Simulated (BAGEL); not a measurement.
**C2HFN− (SMILES N#C[CH-]F) at RI-MP2/aug-cc-pVDZ (density fitting with qzvpp-jkfit)**

What is the energy change on altering one bond length of C2HFN− at RI-MP2/aug-cc-pVDZ (density fitting with qzvpp-jkfit)? 

The calculation is run with BAGEL 1.2.2.

2 further runs of the same task are left out: 2 set aside as unsound or not needed.

### Step 1. The molecule

C2HFN− has 5 atoms, charge -1, and is taken as a singlet. SMILES: `N#C[CH-]F`. The shape is that of a GFN2-xTB optimisation.

Bond lengths: N1–C2 1.174 Å, C2–C3 1.362 Å, C3–F4 1.446 Å, C3–H5 1.095 Å. Angles: N1–C2–C3 167.9°, C2–C3–F4 116.1°, C2–C3–H5 117.5°, F4–C3–H5 107.4°.

### Step 2. The energy at RI-MP2/aug-cc-pVDZ (density fitting with qzvpp-jkfit)

Input file input.json:

```json
{ "bagel": [

{
  "title": "molecule",
  "basis": "aug-cc-pvdz.json",
  "df_basis": "qzvpp-jkfit",
  "angstrom": true,
  "geometry": [
    { "atom": "N", "xyz": [      -0.653610,      -1.093230,       1.547250 ] },
    { "atom": "C", "xyz": [      -0.266930,      -0.468610,       0.631480 ] },
    { "atom": "C", "xyz": [       0.333310,       0.396590,      -0.232200 ] },
    { "atom": "F", "xyz": [      -0.551190,       1.159840,      -1.083500 ] },
    { "atom": "H", "xyz": [       1.138420,       0.005420,      -0.863030 ] }
  ]
},

{ "title": "hf", "charge": -1 },

{ "title": "mp2", "charge": -1, "ncore": 4 }

]}
```

The basis set aug-cc-pVDZ is read from a file made from the Basis Set Exchange's data (not shown).

Launch:

```sh
$ BAGEL_NUM_THREADS=1 BAGEL input.json > input.out
```

The log of the run:

```text
* using 1 threads per process

  ===============================================================
  ===============================================================

  *** Geometry ***

  { "atom" : "N", "xyz" : [     -1.235144,     -2.065905,      2.923879 ] },
  { "atom" : "C", "xyz" : [     -0.504425,     -0.885545,      1.193324 ] },
  { "atom" : "C", "xyz" : [      0.629865,      0.749446,     -0.438794 ] },
  { "atom" : "F", "xyz" : [     -1.041598,      2.191780,     -2.047518 ] },
  { "atom" : "H", "xyz" : [      2.151302,      0.010242,     -1.630890 ] },

  Number of auxiliary basis functions:      322

  Since a DF basis is specified, we compute 2- and 3-index integrals:
    o Being stored without compression. Storage requirement is 0.026 GB

  Number of basis functions:      101
  Number of electrons      :       29

    * METHOD: MOLECULE                             0.12

  *** RHF ***

  === Nuclear Repulsion ===
    90.9971738764

      * DIIS with orbital gradients will be used.

  === RHF iteration (aug-cc-pvdz.json) ===
      0       -229.82912331          0.01996179           0.03
      1       -230.01316516          0.01848883           0.03
      2       -230.17149620          0.00275647           0.03
      3       -230.17567971          0.00137404           0.03
      4       -230.17684527          0.00034905           0.03
      5       -230.17695215          0.00017068           0.03
      6       -230.17698506          0.00007960           0.03
      7       -230.17699436          0.00002508           0.03
      8       -230.17699540          0.00001320           0.03
      9       -230.17699568          0.00000852           0.03
     10       -230.17699585          0.00000316           0.03
     11       -230.17699587          0.00000124           0.03
     12       -230.17699587          0.00000067           0.03
     13       -230.17699587          0.00000025           0.03
     14       -230.17699587          0.00000010           0.03
     15       -230.17699587          0.00000005           0.03
     16       -230.17699587          0.00000003           0.03
     17       -230.17699587          0.00000002           0.03
     18       -230.17699587          0.00000001           0.03
    * SCF iteration converged.

    * Permanent dipole moment:
           (   -0.187096,    -0.170527,     1.005201) a.u.

    * METHOD: HF                                   0.72

  *** RHF ***

  === Nuclear Repulsion ===
    90.9971738764

      * DIIS with orbital gradients will be used.

  === RHF iteration (aug-cc-pvdz.json) ===
      0       -230.17699587          0.00000001           0.03
    * SCF iteration converged.

    * Permanent dipole moment:
           (   -0.187096,    -0.170527,     1.005200) a.u.

  === DF-MP2 calculation ===

    * freezing 4 orbitals
    * 3-index integral transformation done
    * assembly done

      MP2 correlation energy:   -0.6436245149      0.03

      MP2 total energy:       -230.8206203870

    * METHOD: MP2                                  0.10

  ===============================================================
```

Run time: 1.1 s. Hardware: 1 thread of Arm Neoverse V1, shared host; peak memory 0.092 GiB.

### Step 3. The distorted shape at the same level

Input file mp2.json:

```json
{ "bagel" : [

{
  "title" : "molecule",
  "basis" : "aug-cc-pvdz.json",
  "df_basis" : "qzvpp-jkfit",
  "angstrom" : true,
  "geometry" : [
    { "atom" : "N", "xyz" : [      -0.769608,      -1.280607,       1.821968 ] },
    { "atom" : "C", "xyz" : [      -0.266930,      -0.468610,       0.631480 ] },
    { "atom" : "C", "xyz" : [       0.333310,       0.396590,      -0.232200 ] },
    { "atom" : "F", "xyz" : [      -0.551190,       1.159840,      -1.083500 ] },
    { "atom" : "H", "xyz" : [       1.138420,       0.005420,      -0.863030 ] }
  ]
},

{ "title" : "hf", "charge" : -1 },

{ "title" : "mp2", "charge" : -1, "ncore" : 4 }

]}
```

The basis set aug-cc-pVDZ is read from a file made from the Basis Set Exchange's data (not shown).

Launch:

```sh
$ BAGEL_NUM_THREADS=1 BAGEL mp2.json > mp2.out
```

The log of the run:

```text
* using 1 threads per process

  ===============================================================
  ===============================================================

  *** Geometry ***

  { "atom" : "N", "xyz" : [     -1.454348,     -2.419997,      3.443021 ] },
  { "atom" : "C", "xyz" : [     -0.504425,     -0.885545,      1.193324 ] },
  { "atom" : "C", "xyz" : [      0.629865,      0.749446,     -0.438794 ] },
  { "atom" : "F", "xyz" : [     -1.041598,      2.191780,     -2.047518 ] },
  { "atom" : "H", "xyz" : [      2.151302,      0.010242,     -1.630890 ] },

  Number of auxiliary basis functions:      322

  Since a DF basis is specified, we compute 2- and 3-index integrals:
    o Being stored without compression. Storage requirement is 0.026 GB

  Number of basis functions:      101
  Number of electrons      :       29

    * METHOD: MOLECULE                             0.12

  *** RHF ***

  === Nuclear Repulsion ===
    84.5941020085

      * DIIS with orbital gradients will be used.

  === RHF iteration (aug-cc-pvdz.json) ===
      0       -229.66392217          0.02146911           0.03
      1       -229.61098318          0.03018823           0.03
      2       -230.02535951          0.00394748           0.03
      3       -230.03486329          0.00189755           0.03
      4       -230.03833515          0.00079807           0.03
      5       -230.03924252          0.00051665           0.03
      6       -230.03994318          0.00034674           0.03
      7       -230.04042264          0.00011334           0.03
      8       -230.04044996          0.00005216           0.03
      9       -230.04045391          0.00003942           0.03
[... 15 lines of this table left out ...]
     25       -230.04045922          0.00000003           0.03
     26       -230.04045922          0.00000002           0.03
     27       -230.04045922          0.00000001           0.03
     28       -230.04045922          0.00000001           0.03
    * SCF iteration converged.

    * Permanent dipole moment:
           (   -0.586834,    -0.705197,     1.475454) a.u.

    * METHOD: HF                                   1.05

  *** RHF ***

  === Nuclear Repulsion ===
    84.5941020085

      * DIIS with orbital gradients will be used.

  === RHF iteration (aug-cc-pvdz.json) ===
      0       -230.04045922          0.00000000           0.03
    * SCF iteration converged.

    * Permanent dipole moment:
           (   -0.586834,    -0.705197,     1.475454) a.u.

  === DF-MP2 calculation ===

    * freezing 4 orbitals
    * 3-index integral transformation done
    * assembly done

      MP2 correlation energy:   -0.6915445915      0.03

      MP2 total energy:       -230.7320038142

    * METHOD: MP2                                  0.11

  ===============================================================
```

Wall time 1.4 s (1 thread of Arm Neoverse V1, shared host); peak memory 0.093 GiB.

### Step 4. Outcome

At RI-MP2/aug-cc-pVDZ (density fitting with qzvpp-jkfit), 4 core orbitals frozen:

| quantity | value |
| --- | --- |
| first shape: total energy | -230.82062 Eh |
| first shape: correlation energy (4 core orbitals frozen) | -643.6 mEh |
| distorted shape: total energy | -230.73200 Eh |
| distorted shape: correlation energy (4 core orbitals frozen) | -691.5 mEh |
| energy change with the N1–C2 bond stretched from 1.174 to 1.526 Å | 2.411 eV |

What this shows: With the N1–C2 bond stretched from 1.174 to 1.526 Å the energy rises by 2.41 eV (233 kJ/mol). The first shape isn't relaxed at this level, so the change isn't measured from a minimum.
